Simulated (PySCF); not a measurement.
An unknown is described by computed data only.

Formula: C5H6O.

* Polarisability: 65.2 au [PBE0/def2-SVPD]
* 13C NMR: chemical shifts (computed TMS as zero) by class: 140.4 (1 C), 128.0 (1 C), 89.9 (1 C), 85.9 (1 C), 70.6 (1 C) ppm [GIAO PBE0/pcSseg-1]
* NMR, other nuclei: isotropic shieldings of nuclei other than C and H, by class: 301 (1 O) ppm [GIAO PBE0/pcSseg-1]
* UV, first state: lowest singlet excitation: 5.47 eV (227 nm, f = 0.004) [TDDFT PBE0/def2-SVPD]
* 1H NMR: chemical shifts (computed TMS as zero) by class: 6.08 (1 H), 6.01 (1 H), 4.48 (2 H), 2.74 (1 H), 0.20 (1 H) ppm [GIAO PBE0/pcSseg-1]
* Dipole: 1.30 D [PBE0/def2-SVPD]
* Rotational structure: rotational constants A, B, C: 8.135, 2.283, 1.816 GHz [GFN2-xTB]
* UV, strongest line: among the 6 lowest singlet transitions: S2 at 5.76 eV (215 nm, f = 0.239) [TDDFT PBE0/def2-SVPD]
* Triplet: lowest triplet excitation (Tamm–Dancoff): 3.51 eV [TDA PBE0/def2-SVPD]

Gas-phase values; electronic properties from PySCF, density fitting. Levels stand in brackets. NMR shifts are as computed; neighbouring signals can stand in another order in a measured spectrum. Geometry: GFN2-xTB, one conformer, isolated molecule. NMR values are class means; diastereotopic atoms form classes of their own.

Task: What is the compound? Reason from the data.

Result: Numbering: `[CH:1]#[C:2][C:3](=[CH2:4])[CH2:5][OH:6]`. Its formula, C5H6O, gives 3 degrees of unsaturation: 0 rings and 3 π bonds in the structure found. 5 carbons fall into 5 classes; from least to most shielded: fully substituted alkene carbon [C3] (140.4 ppm), terminal =CH2 carbon [C4] (128.0 ppm), terminal alkyne carbon [C1] (89.9 ppm), alkyne carbon [C2] (85.9 ppm), carbinol carbon (C–OH) [C5] (70.6 ppm). Hydrogen classes from least to most shielded: 1 H on a terminal =CH2 carbon, C4 (6.08 ppm), 1 H on a terminal =CH2 carbon, C4 (6.01 ppm), 2 H on a carbinol carbon (C–OH), C5 (4.48 ppm), 1 H on a terminal alkyne carbon, C1 (2.74 ppm), 1 H on an alcohol oxygen, O6 (0.20 ppm). The other shieldings belong to: 301 ppm, alcohol oxygen [O6]. S1 is mainly HOMO−1→LUMO (weight 0.85); the largest Löwdin shares of the orbital it empties are 0.28 on the terminal alkyne carbon, 0.25 on the alkyne carbon, 0.23 on the alcohol oxygen and 0.07 on the carbinol carbon (C–OH), of the orbital it fills 0.29 on the terminal =CH2 carbon, 0.22 on the fully substituted alkene carbon, 0.17 on the terminal alkyne carbon and 0.13 on the alkyne carbon. By its constants the optimised geometry is an asymmetric top. Structure: `C#CC(=C)CO`. Computed isomers that give other values at the same levels: `C=C=CC(C)=O` (rotational constant A: 8.687 GHz; this holds for the one conformer computed); `C#CCCC=O` (13C chemical shifts (computed TMS as zero) by class: 204.9 (1 C), 88.0 (1 C), 75.9 (1 C), 50.3 (1 C), 13.8 (1 C) ppm); `OCC=C1C=C1` (13C chemical shifts (computed TMS as zero) by class: 142.7 (1 C), 142.6 (1 C), 118.6 (1 C), 85.9 (1 C), 69.7 (1 C) ppm). The assignments are read from this structure; whether some other isomer fits the data as well wasn't checked.

The values belong to the conformer `[CH:1]#[C:2][C:3](=[CH2:4])[CH2:5][OH:6]`: C2–C3–C5–O6 171°, H–O6–C5–C3 -58°.

Timing: 5 timed runs behind this (inputs of 12 atoms) needed 12 to 24 s of wall time each (median 14 s), on one thread of various AMD EPYC and Arm Neoverse processors (where recorded). Of these: PBE0/pcSseg-1 NMR shielding (3 runs), 14 to 24 s each; TDDFT PBE0/def2-SVPD, 19 s. This isn't a like-for-like benchmark. Some hosts were shared, so the times are rough.
